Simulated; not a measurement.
Noncovalent pair: CH2O (SMILES C=O) (first 4 atoms) with CH2O (SMILES C=O); geometry from B3LYP-D3(BJ)/def2-TZVP.
(charge 0, multiplicity 1):
```xyz
8

C      0.4344    -0.1544    -0.1398
O     -0.1445     0.8975    -0.2220
H     -0.1003    -1.1209    -0.1396
H      1.5356    -0.2159    -0.0809
C     -0.0745     0.5848     2.8617
O      0.4922    -0.4218     2.5274
H     -0.2385     0.8242     3.9281
H     -0.4526     1.3086     2.1182
```

Counterpoise-corrected where a basis set is named; no monomer relaxation.

Frozen-core correlation. CBS: X⁻³ extrapolation of the correlation energy, Hartree–Fock from the larger set.

The values were computed with an electronic-structure code (Gaussian orbitals).

**Question.** Estimate the interaction energy that MP2/aug-cc-pVTZ returns for this input.

**Answer.** -4.1 kcal/mol

**Question.** What interaction energy does HF/aug-cc-pVQZ give?

**Answer.** -2.3 kcal/mol

**Question.** Predict the interaction energy from MP2/CBS(aug-cc-pVTZ, aug-cc-pVQZ) + ΔCCSD(T)/aug-cc-pVTZ.

**Answer.** -4.5 kcal/mol

The program is a first-principles code.
